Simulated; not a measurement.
**CH₄Si (singlet): trial inputs and their diagnosis at a displaced geometry (v2)**

3 inputs are run for CH₄Si (singlet) as typed; the log has to tell whether the result can be used and what must change.

The runs use an electronic-structure code, Gaussian basis; the settings change from run to run.

19 further runs of the same task are left out: 7 that didn't finish, 12 set aside as unsound or not needed.

### 1 The geometry

The geometry is a PBE0/def2-TZVP stationary point (not a proven minimum) with its atoms shifted at random (size 0.100 Å).

6 atoms, charge 0, spin multiplicity 1.

Atoms are counted from 1 here; the program's logs count them from 0.

Bond lengths: Si1–C2 1.889 Å, Si1–H3 1.510 Å, C2–H4 1.176 Å, C2–H5 1.125 Å, C2–H6 0.933 Å. Angles: C2–Si1–H3 93.9°, Si1–C2–H4 110.1°, Si1–C2–H5 109.4°, Si1–C2–H6 122.2°, H4–C2–H5 95.9°, H4–C2–H6 112.8°, H5–C2–H6 102.9°.

### 2 Try 1

The input, in.yaml:

```yaml
crystal:
  periodic: [false, false, false]
  atoms:
    - {symbol: Si, position_ang: [0.048902, -0.074753, 0.665081]}
    - {symbol: C, position_ang: [-0.115972, 0.051315, -1.212372]}
    - {symbol: H, position_ang: [-0.039352, 1.417910, 0.876012]}
    - {symbol: H, position_ang: [0.043757, -1.005257, -1.703064]}
    - {symbol: H, position_ang: [0.814254, 0.519278, -1.638581]}
    - {symbol: H, position_ang: [-0.799329, 0.539541, -1.619615]}
basis:
  gaussian: {orbitals: cc-pVDZ, point_charges: [{charge: 1.00, position_ang: [4.977, 0.943, -0.758]}]}
correlation: {method: sc_nevpt2, electrons: outside_noble_gas, active_space: {window: {electrons: 2, orbitals: 2}}}
magnetization: {spin_polarized: true, initial_magnetization: 0}
```

Launch:

```bash
$ dft run in.yaml --threads 1 --pin off --events-out ev --progress --plain --max-ram 2393MiB
```

What it wrote:

```text
Error: invalid value for `correlation.active_space`: it starts from restricted Hartree–Fock orbitals; set hamiltonian.xc: hf without magnetization.spin_polarized
```

Wall time 0.03 s (1 thread of Arm Neoverse V1, shared host).

What is wrong: The run was refused. An active space is asked on unrestricted orbitals. Cure: drop spin_polarized: true.

### 3 Try 2

The input, in.yaml:

```yaml
crystal:
  periodic: [false, false, false]
  atoms:
    - {symbol: Si, position_ang: [0.048902, -0.074753, 0.665081]}
    - {symbol: C, position_ang: [-0.115972, 0.051315, -1.212372]}
    - {symbol: H, position_ang: [-0.039352, 1.417910, 0.876012]}
    - {symbol: H, position_ang: [0.043757, -1.005257, -1.703064]}
    - {symbol: H, position_ang: [0.814254, 0.519278, -1.638581]}
    - {symbol: H, position_ang: [-0.799329, 0.539541, -1.619615]}
basis:
  gaussian: {orbitals: STO-3G}
correlation: {method: fic_mrcisd_q, electrons: outside_noble_gas, active_space: {window: {electrons: 2, orbitals: 2}, states: [{multiplicity: 1, weights: [1, 1]}], root: 2}}
```

Same command.

What it wrote:

```text
Error: the active space averages no state 2, counted from zero
```

Run time: 0.03 s. Hardware: 1 thread of Arm Neoverse V1, shared host.

Diagnosis: The run was refused. The root asked for lies beyond the states averaged. Cure: average more states or name a lower root.

### 4 Try 3

The input, in.yaml:

```yaml
crystal:
  periodic: [false, false, false]
  atoms:
    - {symbol: Si, position_ang: [0.048902, -0.074753, 0.665081]}
    - {symbol: C, position_ang: [-0.115972, 0.051315, -1.212372]}
    - {symbol: H, position_ang: [-0.039352, 1.417910, 0.876012]}
    - {symbol: H, position_ang: [0.043757, -1.005257, -1.703064]}
    - {symbol: H, position_ang: [0.814254, 0.519278, -1.638581]}
    - {symbol: H, position_ang: [-0.799329, 0.539541, -1.619615]}
basis:
  gaussian: {orbitals: STO-3G, fitting: {mean_field: def2-universal-jkfit}}
correlation: {method: fic_mrcisd_q, electrons: valence, active_space: {window: {electrons: 2, orbitals: 2}}}
accuracy: high
scf: {lower_state_search: light}
magnetization: {spin_polarized: true, initial_magnetization: 0}
```

The command is unchanged.

What it wrote:

```text
Error: invalid value for `correlation.active_space`: it starts from restricted Hartree–Fock orbitals; set hamiltonian.xc: hf without magnetization.spin_polarized
```

Run time: 0.03 s. Hardware: 1 thread of Arm Neoverse V1, shared host.

Diagnosis: The run was refused. An active space is asked on unrestricted orbitals. Cure: drop spin_polarized: true.

### 5 Summary

```tsv
try	level	ended	cause	time
1	NEVPT2(2,2)/cc-pVDZ	refused	an active space is asked on unrestricted orbitals	0.03 s
2	MRCISD+Q(2,2)/STO-3G	refused	the root asked for lies beyond the states averaged	0.03 s
3	MRCISD+Q(2,2)/STO-3G	refused	an active space is asked on unrestricted orbitals	0.03 s
```

3 refused.
